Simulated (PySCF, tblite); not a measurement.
# C₄H₈O: protonation

Aim: compute the protonation of C₄H₈O (`CC(C)C=O`).

Computed with tblite 0.8.0 and PySCF 2.14.0 and routines of our own; the level stands in each step. Atoms count from 0.

## 1. The starting structure

13 atoms, charge 0, multiplicity 1; geometry from: start built from the parent or by distance geometry.

## 2. Relaxing the molecule with GFN2-xTB

The job: settings as JSON, then the geometry in Å.

```
{"job": {"kind": "relax", "xc": "GFN2-xTB", "basis": "xTB"}, "charge": 0, "multiplicity": 1}
C     -0.253800     1.365000    -0.003300
C      0.104400    -0.034300    -0.434300
C     -0.886700    -1.070200     0.081800
C      1.469300    -0.363700     0.143300
O      2.443800    -0.658000    -0.516700
H     -0.347300     1.464500     1.082800
H     -1.237900     1.658100    -0.435800
H      0.488200     2.102700    -0.339900
H      0.193600    -0.102300    -1.505200
H     -0.619200    -2.079300    -0.208300
H     -1.900000    -0.864600    -0.352500
H     -1.000100    -1.055700     1.170700
H      1.537100    -0.361200     1.281900
```

Started as:

```console
> OMP_NUM_THREADS=1 python redox_run.py task.json out
```

This one command runs all jobs of the session in turn.

The program printed:

```text
step      E/eV     max force
  0    -453.97343    1.371
  1    -454.03834    1.532
  2    -454.04922    0.756
  3    -454.05642    0.154
  4    -454.05792    0.106
  5    -454.05984    0.140
  6    -454.06044    0.077
  7    -454.06104    0.080
  8    -454.06155    0.082
  9    -454.06198    0.088
 10    -454.06227    0.056
 11    -454.06254    0.052
 12    -454.06279    0.055
 13    -454.06298    0.049
 14    -454.06312    0.029
 15    -454.06325    0.037
 16    -454.06338    0.044
 17    -454.06348    0.036
 18    -454.06354    0.019
 19    -454.06357    0.018
 20    -454.06360    0.020
 21    -454.06361    0.011
 22    -454.06363    0.011
 23    -454.06364    0.012
 24    -454.06366    0.020
 25    -454.06368    0.021
 26    -454.06370    0.013
 27    -454.06373    0.013
 28    -454.06375    0.018
 29    -454.06379    0.026
 30    -454.06384    0.025
 31    -454.06390    0.023
 32    -454.06395    0.019
 33    -454.06399    0.013
 34    -454.06401    0.010
 35    -454.06401    0.005
```

Relaxation path: (not every step is listed)

```csv
step,energy from step 0 (eV),largest force (eV/Å)
0,0.0000,1.3710
1,-0.0649,1.5319
2,-0.0758,0.7558
3,-0.0830,0.1542
4,-0.0845,0.1064
5,-0.0864,0.1404
6,-0.0870,0.0765
7,-0.0876,0.0803
8,-0.0881,0.0819
10,-0.0888,0.0559
12,-0.0894,0.0549
14,-0.0897,0.0289
16,-0.0899,0.0437
18,-0.0901,0.0192
20,-0.0902,0.0196
22,-0.0902,0.0112
24,-0.0902,0.0200
26,-0.0903,0.0132
28,-0.0903,0.0185
30,-0.0904,0.0252
31,-0.0905,0.0233
32,-0.0905,0.0188
33,-0.0906,0.0129
34,-0.0906,0.0105
35,-0.0906,0.0050
```

Close pairs (by a distance rule), those that changed most:

```csv
bond,before (Å),after (Å),change (Å)
C2–H10,1.121,1.087,-0.034
C3–H12,1.141,1.110,-0.031
C0–H6,1.114,1.087,-0.027
C0–C1,1.507,1.530,+0.022
C1–H8,1.077,1.094,+0.017
C3–O4,1.213,1.198,-0.015
C1–C3,1.518,1.505,-0.013
C0–H7,1.099,1.087,-0.012
```

The final coordinates are the input of the step that follows.

## 3. Harmonic vibrations with GFN2-xTB

The job: settings as JSON, then the geometry in Å.

```
{"job": {"kind": "ir", "xc": "GFN2-xTB", "basis": "xTB"}, "charge": 0, "multiplicity": 1}
C     -0.265634     1.371297    -0.003330
C      0.122300    -0.045502    -0.430019
C     -0.900869    -1.064107     0.075275
C      1.469784    -0.379298     0.151731
O      2.453515    -0.656760    -0.472829
H     -0.312955     1.442478     1.081478
H     -1.241463     1.626696    -0.409293
H      0.460388     2.094236    -0.367699
H      0.188819    -0.097733    -1.520808
H     -0.626696    -2.069614    -0.234972
H     -1.884117    -0.833373    -0.327363
H     -0.958040    -1.039567     1.161636
H      1.486192    -0.347779     1.260736
```

The program printed:

```text
mode    cm-1     km/mol
  1      52.8      5.38
  2     188.3      0.11
  3     214.9      0.48
  4     317.5      3.23
  5     323.5      0.39
  6     355.8      7.47
  7     548.1      7.43
  8     880.3     34.27
  9     900.9      0.47
 10     952.5      4.17
 11     958.5     26.05
 12     992.7      0.19
 13    1127.9      0.09
 14    1157.0     11.44
 15    1170.3      0.71
 16    1286.4      4.38
 17    1299.8      0.13
 18    1385.6     17.22
 19    1400.9      3.23
 20    1415.5      1.10
 21    1489.0      1.98
 22    1491.9      0.91
 23    1498.8      5.64
 24    1502.5      8.10
 25    1797.7    303.98
 26    2742.9    127.59
 27    2962.6     24.80
 28    3029.3      0.05
 29    3034.1     71.96
 30    3035.9      4.87
 31    3040.9     49.12
 32    3043.6      7.55
 33    3044.6     34.93
ZPE 290.950  H(298)-E 310.442  G(298)-E 213.649 kJ/mol  S 324.64 J/(mol K)
```

The strongest bands and the atoms that carry them (share of the mass-weighted mode):

```csv
cm⁻¹,km/mol,atoms
880,34.3,"C3 21 %, H10 11 %, C1 11 %, H6 11 %"
958,26.1,"C1 17 %, H9 16 %, C2 15 %, C0 15 %"
1798,304.0,"C3 60 %, O4 39 %"
2743,127.6,H12 94 %
2963,24.8,H8 92 %
3034,72.0,"H11 43 %, H5 40 %"
3041,49.1,"H10 32 %, H6 25 %, H9 17 %, H7 13 %"
3045,34.9,"H9 47 %, H7 22 %, H10 16 %"
```

## 4. Relaxing the molecule at PBE0-D3(BJ)/def2-SVP

The job, as its differences from that of step 3:

```diff
@@ -1,2 +1,2 @@
-{"job": {"kind": "ir", "xc": "GFN2-xTB", "basis": "xTB"}, "charge": 0, "multiplicity": 1}
+{"job": {"xc": "PBE0", "basis": "def2-SVP", "d3": "d3bj", "grid": 1, "kind": "geom"}, "charge": 0, "multiplicity": 1}
 C     -0.265634     1.371297    -0.003330
```

The program printed:

```text
step   0  E = -232.01884859  max force = 0.010160
step   1  E = -232.02004651  max force = 0.002503
step   2  E = -232.02006594  max force = 0.000264
step   3  E = -232.02006483  max force = 0.000509
step   4  E = -232.02006589  max force = 0.000357
optimisation converged
```

Wall time 14 s (1 thread of Intel Xeon 6975P-C, shared host).

The steps of the relaxation:

```csv
step,energy from step 0 (eV),largest force component (eV/Å)
0,0.0000,0.5224
1,-0.0326,0.1287
2,-0.0331,0.0136
3,-0.0331,0.0262
4,-0.0331,0.0184
```

Close pairs (by a distance rule), those that changed most:

```csv
bond,before (Å),after (Å),change (Å)
C3–H12,1.110,1.126,+0.016
C2–H11,1.088,1.102,+0.014
C0–H5,1.088,1.102,+0.014
C0–H6,1.087,1.100,+0.013
C2–H10,1.087,1.100,+0.013
C2–H9,1.087,1.100,+0.013
C0–H7,1.087,1.100,+0.013
C1–H8,1.094,1.102,+0.008
```

The next job starts from the end point, and lists it.

```csv
at the end point,value
"rotational constants (GHz, main isotopes)","7.707, 3.744, 2.825"
dipole moment (D),2.73
```

## 5. Harmonic vibrations (C₄H₈O): PBE0-D3(BJ)/def2-SVP

The job: settings as JSON, then the geometry in Å.

```
{"job": {"xc": "PBE0", "basis": "def2-SVP", "d3": "d3bj", "grid": 2, "kind": "hessian"}, "charge": 0, "multiplicity": 1}
C     -0.332435     1.360540    -0.031404
C      0.130518    -0.045091    -0.411539
C     -0.850619    -1.114310     0.064166
C      1.489062    -0.301173     0.194021
O      2.500755    -0.494511    -0.422319
H     -0.399764     1.475491     1.062932
H     -1.330742     1.562799    -0.447653
H      0.356529     2.129309    -0.411868
H      0.262379    -0.112427    -1.503278
H     -0.538943    -2.120897    -0.252455
H     -1.854609    -0.925689    -0.344526
H     -0.935255    -1.114701     1.163377
H      1.493908    -0.295115     1.320028
```

The program printed:

```text
coarse grid: 10392 points
cycle   1  E = -231.8593626618  dE =  4.260e-01  |g| = 7.507e-01  |ddm| = 3.454e+00
cycle   2  E = -231.5017804141  dE =  3.576e-01  |g| = 1.539e+00  |ddm| = 2.776e+00
cycle   3  E = -231.9751179630  dE = -4.733e-01  |g| = 1.372e-01  |ddm| = 2.110e+00
cycle   4  E = -231.9793515505  dE = -4.234e-03  |g| = 5.673e-02  |ddm| = 1.844e-01
cycle   5  E = -231.9801220823  dE = -7.705e-04  |g| = 9.161e-03  |ddm| = 6.025e-02
cycle   6  E = -231.9801395378  dE = -1.746e-05  |g| = 3.143e-03  |ddm| = 9.661e-03
cycle   7  E = -231.9801416641  dE = -2.126e-06  |g| = 6.567e-04  |ddm| = 4.546e-03
final grid: 99016 points
cycle   8  E = -232.0200480748  dE = -7.924e-06  |g| = 1.147e-02  |ddm| = 2.490e-02
cycle   9  E = -232.0199786968  dE =  6.938e-05  |g| = 2.182e-02  |ddm| = 2.939e-02
cycle  10  E = -232.0200757955  dE = -9.710e-05  |g| = 2.054e-03  |ddm| = 2.062e-02
cycle  11  E = -232.0200767560  dE = -9.606e-07  |g| = 1.379e-04  |ddm| = 1.958e-03
cycle  12  E = -232.0200767603  dE = -4.314e-09  |g| = 5.312e-05  |ddm| = 2.576e-04
cycle  13  E = -232.0200767610  dE = -6.588e-10  |g| = 1.054e-05  |ddm| = 6.078e-05
cycle  14  E = -232.0200767610  dE = -2.575e-11  |g| = 2.604e-06  |ddm| = 1.512e-05
converged SCF energy = -232.0200767610

mode    cm-1
  1      55.4
  2     212.2
  3     231.9
  4     325.3
  5     331.7
  6     351.9
  7     555.0
  8     854.4
  9     926.0
 10     941.0
 11     951.4
 12    1004.4
 13    1154.8
 14    1176.6
 15    1181.6
 16    1306.0
 17    1335.9
 18    1382.8
 19    1394.3
 20    1414.0
 21    1456.7
 22    1460.4
 23    1474.8
 24    1482.7
 25    1892.5
 26    2867.4
 27    3051.6
 28    3053.2
 29    3097.3
 30    3144.4
 31    3147.4
 32    3159.2
 33    3159.5
ZPE 296.278  H(298)-E 315.534  G(298)-E 219.301 kJ/mol  S 322.77 J/(mol K)
```

Wall time 2.4 min (1 thread of Intel Xeon 6975P-C, shared host); peak memory 1.6 GiB.

Zero-point energy 296.28 kJ/mol (xTB gave 290.95).

## 6. Single point (C4H8O): wB97X-D3(BJ)/def2-TZVP

Geometry: PBE0-D3(BJ)/def2-SVP.

The job, as its differences from that of step 5:

```diff
@@ -1,2 +1,2 @@
-{"job": {"xc": "PBE0", "basis": "def2-SVP", "d3": "d3bj", "grid": 2, "kind": "hessian"}, "charge": 0, "multiplicity": 1}
+{"job": {"kind": "sp", "xc": "wB97X", "basis": "def2-TZVP", "d3": "d3bj", "grid": 2}, "charge": 0, "multiplicity": 1}
 C     -0.332435     1.360540    -0.031404
```

The program printed:

```text
coarse grid: 10392 points
cycle   1  E = -232.5298214490  dE =  6.505e-01  |g| = 7.871e-01  |ddm| = 2.452e+00
cycle   2  E = -232.4178236467  dE =  1.120e-01  |g| = 1.180e+00  |ddm| = 1.662e+00
cycle   3  E = -232.6581969337  dE = -2.404e-01  |g| = 4.465e-02  |ddm| = 1.078e+00
cycle   4  E = -232.6587414303  dE = -5.445e-04  |g| = 2.562e-02  |ddm| = 6.668e-02
cycle   5  E = -232.6589118326  dE = -1.704e-04  |g| = 6.744e-03  |ddm| = 2.882e-02
cycle   6  E = -232.6589294047  dE = -1.757e-05  |g| = 1.812e-03  |ddm| = 1.457e-02
cycle   7  E = -232.6589313064  dE = -1.902e-06  |g| = 5.669e-04  |ddm| = 7.571e-03
final grid: 99016 points
cycle   8  E = -232.6488003429  dE = -4.170e-05  |g| = 5.052e-03  |ddm| = 3.611e-02
cycle   9  E = -232.6487982968  dE =  2.046e-06  |g| = 6.288e-03  |ddm| = 6.851e-03
cycle  10  E = -232.6488049703  dE = -6.674e-06  |g| = 5.144e-04  |ddm| = 4.100e-03
cycle  11  E = -232.6488050170  dE = -4.668e-08  |g| = 2.032e-04  |ddm| = 5.759e-04
cycle  12  E = -232.6488050275  dE = -1.056e-08  |g| = 2.292e-05  |ddm| = 2.554e-04
cycle  13  E = -232.6488050278  dE = -2.352e-10  |g| = 8.305e-06  |ddm| = 6.779e-05
converged SCF energy = -232.6488050278
```

Run time: 7.6 s. Hardware: 1 thread of Intel Xeon 6975P-C, shared host; peak memory 0.69 GiB.

## 7. Optimising the geometry with GFN2-xTB

This step treats C4H9O+, `CC(C)C=[OH+]`.

The job: settings as JSON, then the geometry in Å.

```
{"job": {"kind": "relax", "xc": "GFN2-xTB", "basis": "xTB"}, "charge": 1, "multiplicity": 1}
C     -0.316200     1.354400    -0.036700
C      0.119800    -0.036400    -0.434600
C     -0.833200    -1.121900     0.067400
C      1.486600    -0.286600     0.173400
O      2.497500    -0.498400    -0.411000
H     -0.410800     1.473800     1.054200
H     -1.330300     1.568600    -0.458700
H      0.368000     2.138300    -0.406800
H      0.271400    -0.119300    -1.504500
H     -0.548300    -2.123600    -0.247200
H     -1.861500    -0.929700    -0.351400
H     -0.943700    -1.121400     1.163300
H      1.482700    -0.292800     1.336600
H      1.847200     0.690800     0.072500
```

The program printed:

```text
step      E/eV     max force
  0    -451.55917    7.160
  1    -451.82425    3.995
  2    -452.02854    1.646
  3    -452.08343    1.241
  4    -452.11567    1.031
  5    -452.33748    2.087
  6    -452.60419    4.050
  7    -452.47532    5.659
  8    -452.49569    4.116
  9    -452.44788    4.577
 10    -452.58902    3.740
 11    -452.73852    3.586
 12    -453.56860    2.532
 13    -453.69201    6.720
 14    -454.39827    1.597
 15    -454.53631    2.791
 16    -454.72492    2.312
 17    -455.05105    1.688
 18    -455.15413    1.516
 19    -455.26906    1.291
 20    -455.31461    0.664
 21    -455.35092    0.669
 22    -455.37514    0.523
 23    -455.38985    0.320
 24    -455.39807    0.231
 25    -455.40214    0.172
 26    -455.40540    0.165
 27    -455.40869    0.225
 28    -455.41186    0.184
 29    -455.41460    0.123
 30    -455.41685    0.124
 31    -455.41897    0.113
 32    -455.42131    0.162
 33    -455.42365    0.138
 34    -455.42549    0.106
 35    -455.42685    0.122
 36    -455.42813    0.126
 37    -455.42963    0.122
 38    -455.43139    0.109
 39    -455.43338    0.113
 40    -455.43559    0.128
 41    -455.43800    0.126
 42    -455.44050    0.111
 43    -455.44306    0.137
 44    -455.44574    0.130
 45    -455.44859    0.150
 46    -455.45148    0.163
 47    -455.45453    0.161
 48    -455.45829    0.176
 49    -455.46355    0.212
 50    -455.47051    0.232
 51    -455.47702    0.245
 52    -455.47754    0.421
 53    -455.48373    0.143
 54    -455.48485    0.189
 55    -455.48627    0.106
 56    -455.48701    0.061
 57    -455.48752    0.053
 58    -455.48785    0.044
 59    -455.48811    0.048
 60    -455.48833    0.034
 61    -455.48847    0.026
 62    -455.48856    0.023
 63    -455.48865    0.028
 64    -455.48876    0.029
 65    -455.48889    0.031
 66    -455.48904    0.032
 67    -455.48921    0.030
 68    -455.48937    0.034
 69    -455.48951    0.031
 70    -455.48962    0.025
 71    -455.48969    0.016
 72    -455.48974    0.017
 73    -455.48978    0.018
 74    -455.48982    0.018
 75    -455.48988    0.022
 76    -455.48994    0.019
 77    -455.49000    0.023
 78    -455.49007    0.024
 79    -455.49015    0.027
 80    -455.49024    0.031
 81    -455.49033    0.030
 82    -455.49043    0.030
 83    -455.49056    0.037
 84    -455.49067    0.029
 85    -455.49075    0.019
 86    -455.49079    0.012
 87    -455.49081    0.010
 88    -455.49083    0.009
```

Step by step: (not every step is listed) (the energy doesn't fall at every step)

```csv
step,energy from step 0 (eV),largest force (eV/Å)
0,0.0000,7.1601
1,-0.2651,3.9945
2,-0.4694,1.6465
3,-0.5243,1.2407
4,-0.5565,1.0312
5,-0.7783,2.0866
6,-1.0450,4.0505
7,-0.9162,5.6594
8,-0.9365,4.1160
15,-2.9771,2.7909
22,-3.8160,0.5228
29,-3.8554,0.1232
36,-3.8690,0.1263
43,-3.8839,0.1368
50,-3.9113,0.2316
57,-3.9284,0.0531
64,-3.9296,0.0295
71,-3.9305,0.0163
78,-3.9309,0.0242
83,-3.9314,0.0373
84,-3.9315,0.0287
85,-3.9316,0.0191
86,-3.9316,0.0124
87,-3.9316,0.0104
88,-3.9317,0.0089
```

Close pairs (by a distance rule), those that changed most:

```csv
bond,before (Å),after (Å),change (Å)
C3–H13,1.047,1.923,+0.876
O4–H13,1.439,0.983,-0.456
C1–C3,1.517,1.446,-0.070
C3–H12,1.163,1.094,-0.069
C3–O4,1.187,1.256,+0.069
C0–C1,1.511,1.565,+0.054
C2–H10,1.127,1.086,-0.041
C0–H6,1.119,1.089,-0.030
```

The end geometry stands in the next job.

## 8. Vibrational analysis with GFN2-xTB

The job: settings as JSON, then the geometry in Å.

```
{"job": {"kind": "ir", "xc": "GFN2-xTB", "basis": "xTB"}, "charge": 1, "multiplicity": 1}
C     -0.370723     1.313729     0.130201
C      0.112148    -0.084595    -0.380541
C     -0.903339    -1.161356    -0.013111
C      1.347035    -0.143706     0.370223
O      2.497156     0.176340    -0.018669
H     -0.481060     1.335938     1.211513
H     -1.355440     1.472298    -0.307064
H      0.280795     2.124243    -0.186385
H      0.266962    -0.037374    -1.462279
H     -0.548403    -2.139229    -0.326292
H     -1.843711    -0.964742    -0.519393
H     -1.088357    -1.183124     1.056770
H      1.300404    -0.415315     1.429017
H      2.615765     0.402929    -0.967444
```

The program printed:

```text
mode    cm-1     km/mol
  1      94.3      6.61
  2     159.6      2.03
  3     206.2      0.30
  4     260.2     12.49
  5     317.3      2.57
  6     340.5      0.91
  7     515.0     12.39
  8     755.3     98.75
  9     881.0     26.00
 10     905.7     77.13
 11     956.7      9.08
 12     965.2     13.47
 13     984.9     87.68
 14    1062.1     43.96
 15    1079.0    134.65
 16    1136.4      8.79
 17    1203.0      3.17
 18    1213.7     21.60
 19    1272.3     52.78
 20    1304.9     23.73
 21    1376.4     23.75
 22    1414.8      9.49
 23    1438.4     37.50
 24    1447.5      2.97
 25    1468.0      4.66
 26    1472.6     35.06
 27    1560.4    520.53
 28    2953.1     16.94
 29    2965.8      4.39
 30    3022.3     14.50
 31    3051.4      2.62
 32    3055.0      1.64
 33    3065.5      1.58
 34    3069.5      5.69
 35    3074.1      0.30
 36    3234.4    115.38
ZPE 318.701  H(298)-E 338.814  G(298)-E 240.868 kJ/mol  S 328.51 J/(mol K)
```

The strongest bands and the atoms that carry them (share of the mass-weighted mode):

```csv
cm⁻¹,km/mol,atoms
755,98.8,"H13 42 %, C3 32 %, O4 12 %"
906,77.1,"H5 21 %, H6 20 %, C1 14 %, C3 12 %"
985,87.7,"H12 54 %, H13 29 %, C3 10 %"
1062,44.0,"H13 19 %, C1 18 %, H8 14 %, C2 13 %"
1079,134.7,"H13 31 %, C1 13 %, H8 12 %"
1272,52.8,"H12 36 %, H8 23 %, H13 15 %"
1560,520.5,"C3 60 %, O4 26 %"
3234,115.4,H13 94 %
```

## 9. Relaxing the molecule at PBE0-D3(BJ)/def2-SVP

This step treats C4H9O+, `CC(C)C=[OH+]`.

The job, as its differences from that of step 8:

```diff
@@ -1,2 +1,2 @@
-{"job": {"kind": "ir", "xc": "GFN2-xTB", "basis": "xTB"}, "charge": 1, "multiplicity": 1}
+{"job": {"xc": "PBE0", "basis": "def2-SVP", "d3": "d3bj", "grid": 1, "kind": "geom"}, "charge": 1, "multiplicity": 1}
 C     -0.370723     1.313729     0.130201
```

The program printed:

```text
step   0  E = -232.33500491  max force = 0.010623
step   1  E = -232.33724045  max force = 0.005182
step   2  E = -232.33747681  max force = 0.001491
step   3  E = -232.33754755  max force = 0.001197
step   4  E = -232.33757049  max force = 0.000428
step   5  E = -232.33758284  max force = 0.000275
optimisation converged
```

It took 18 s on 1 thread of Intel Xeon 6975P-C, shared host.

Along the way:

```csv
step,energy from step 0 (eV),largest force component (eV/Å)
0,0.0000,0.5463
1,-0.0608,0.2665
2,-0.0673,0.0767
3,-0.0692,0.0616
4,-0.0698,0.0220
5,-0.0701,0.0141
```

Distances of close pairs at the start and the end, largest changes first:

```csv
bond,before (Å),after (Å),change (Å)
C0–C1,1.565,1.548,-0.017
C1–C2,1.525,1.540,+0.015
C2–H11,1.086,1.100,+0.014
C2–H10,1.086,1.099,+0.013
C0–H5,1.087,1.100,+0.013
C2–H9,1.086,1.098,+0.012
C0–H7,1.087,1.099,+0.012
C1–H8,1.094,1.105,+0.011
```

The next job starts from the end point, and lists it.

```csv
at the end point,value
point group (found at 0.08 Å tolerance),C1
"rotational constants (GHz, main isotopes)","7.492, 3.623, 2.765"
```

## 10. Harmonic vibrations (C4H9O+): PBE0-D3(BJ)/def2-SVP

The job: settings as JSON, then the geometry in Å.

```
{"job": {"xc": "PBE0", "basis": "def2-SVP", "d3": "d3bj", "grid": 2, "kind": "hessian"}, "charge": 1, "multiplicity": 1}
C     -0.440120     1.408919     0.113924
C      0.115720     0.033021    -0.328458
C     -0.845320    -1.111795     0.043038
C      1.373379    -0.152854     0.378350
O      2.520559    -0.212432    -0.136639
H     -0.638408     1.436550     1.195323
H     -1.395048     1.558684    -0.410286
H      0.231989     2.236185    -0.152586
H      0.300216     0.040939    -1.417645
H     -0.466815    -2.090880    -0.280720
H     -1.802217    -0.928259    -0.466186
H     -1.037924    -1.140450     1.125647
H      1.392784    -0.236364     1.477289
H      2.524288    -0.142828    -1.114120
```

The program printed:

```text
coarse grid: 11016 points
cycle   1  E = -232.2299026551  dE =  7.418e-01  |g| = 5.504e-01  |ddm| = 3.488e+00
cycle   2  E = -232.1536944548  dE =  7.621e-02  |g| = 8.467e-01  |ddm| = 1.131e+00
cycle   3  E = -232.2967904477  dE = -1.431e-01  |g| = 1.051e-01  |ddm| = 6.337e-01
cycle   4  E = -232.2987489261  dE = -1.958e-03  |g| = 4.686e-02  |ddm| = 1.199e-01
cycle   5  E = -232.2992588897  dE = -5.100e-04  |g| = 5.220e-03  |ddm| = 4.375e-02
cycle   6  E = -232.2992646031  dE = -5.713e-06  |g| = 1.832e-03  |ddm| = 7.280e-03
final grid: 104392 points
cycle   7  E = -232.3375912868  dE = -1.705e-05  |g| = 1.028e-02  |ddm| = 2.659e-02
cycle   8  E = -232.3375556079  dE =  3.568e-05  |g| = 1.663e-02  |ddm| = 2.097e-02
cycle   9  E = -232.3376154616  dE = -5.985e-05  |g| = 1.654e-03  |ddm| = 1.288e-02
cycle  10  E = -232.3376160253  dE = -5.637e-07  |g| = 1.742e-04  |ddm| = 1.312e-03
cycle  11  E = -232.3376160319  dE = -6.625e-09  |g| = 7.228e-05  |ddm| = 2.545e-04
cycle  12  E = -232.3376160331  dE = -1.219e-09  |g| = 1.276e-05  |ddm| = 7.821e-05
cycle  13  E = -232.3376160332  dE = -4.184e-11  |g| = 2.622e-06  |ddm| = 2.126e-05
converged SCF energy = -232.3376160332

mode    cm-1
  1      34.2
  2     194.9
  3     227.0
  4     296.8
  5     321.9
  6     332.5
  7     530.6
  8     828.1
  9     859.2
 10     939.0
 11     945.8
 12     972.4
 13    1039.7
 14    1127.3
 15    1135.3
 16    1161.0
 17    1270.9
 18    1285.2
 19    1346.1
 20    1373.7
 21    1391.6
 22    1438.5
 23    1446.4
 24    1452.5
 25    1465.8
 26    1481.3
 27    1675.8
 28    3070.5
 29    3073.1
 30    3074.2
 31    3176.4
 32    3180.5
 33    3181.1
 34    3187.4
 35    3188.5
 36    3669.7
ZPE 331.216  H(298)-E 351.112  G(298)-E 253.297 kJ/mol  S 328.07 J/(mol K)
```

Run time: 2.9 min. Hardware: 1 thread of Intel Xeon 6975P-C, shared host; peak memory 1.7 GiB.

Zero-point energy 331.22 kJ/mol (xTB gave 318.70).

(Continued in part 2 of 2.)
